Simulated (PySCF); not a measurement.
Computed with CAM-B3LYP-D3(BJ)/def2-TZVP (PySCF). Isolated molecules, 0 K electronic values unless said otherwise. Delta-SCF ions had no search for a lower state. 

Reference species (SMILES): `C#CCC` (neutral, multiplicity 1).

```
Property                                   Value
--------------------------------------  --------
S1 oscillator strength                     0.000
vertical ionisation energy (Delta-SCF)  10.19 eV
```

Changed species: `C=C1CC1`.

Question: Give the shifts of the S1 oscillator strength and vertical ionisation energy (Delta-SCF).

Answer: the S1 oscillator strength is nearly the same; the vertical ionisation energy (Delta-SCF) falls by 0.45 eV, to 9.74 eV.
